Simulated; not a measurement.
Coupled-cluster diagnostics for C₅.

Geometry of the singlet (PBE-D4/def2-SVP):

```xyz
5

C     0.495    0.770    0.350
C     0.782   -0.376   -0.456
C    -0.033   -1.388   -0.869
C    -0.571   -0.176    0.047
C    -0.674    1.169    0.928
```

Correlated methods freeze 5 core orbitals. Another isomer (singlet) lies 2.21 eV lower at PBE0-D4/def2-TZVP; other spin states weren't run for this one.

Estimate the CCSD(T) correlation energy, the shares of MP2 and (T), T1 and the reference's ⟨S²⟩ for: charge 0, singlet, own geometry in def2-TZVPP; and the rough time on 4 threads of Arm Neoverse V2 on a shared host.


```
                          state       basis  correlation (eV)  MP2 share (%)  (T) share (%)     T1  ⟨S²⟩ (pure)  wall time                  remarks
charge 0, singlet, own geometry  def2-TZVPP           -21.109           93.2            6.9  0.018  0.00 (0.00)       12 s  restricted SCF unstable
```
Customary marks for T1 are 0.02 (closed shells), 0.045 (open shells) and about 0.05 (3d metals). T1 stays under 0.02 throughout.
